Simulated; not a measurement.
# How the smallest direct gap on the k points sampled of zinc-blende InSb moves with the method

No measured value is used here.

```tsv
level (code)	value (eV)	cell (Å³/atom)
r²SCAN+SOC	0.01	34.00
r²SCAN-D4	0.09	34.83
r²SCAN+rVV10	0.11	34.67
B3LYP (VWN-RPA form)	0.53	34.00
HSE06-D3(BJ)	0.60	33.40
PBE0+SOC	0.77	34.00
PBE0-D3(BJ)	1.09	33.54
r²SCAN0	1.23	34.00
Hartree–Fock	5.73	34.00
```

Computed values are for a static lattice. Levels without +SOC have no spin–orbit coupling; where heavier elements are present it shifts gaps, mostly down, and can invert bands.  Values are at the measured cell; r²SCAN-D4 at the level's own equilibrium cell; r²SCAN+rVV10 at the level's own equilibrium cell; HSE06-D3(BJ) at the level's own relaxed cell; PBE0-D3(BJ) at the level's own equilibrium cell. Cutoffs and k meshes differ between the levels. The program's density-functional and Hartree–Fock values are scalar-relativistic unless marked +SOC, with PAW data made under PBE.

The program is a quantum-chemistry and plane-wave code.
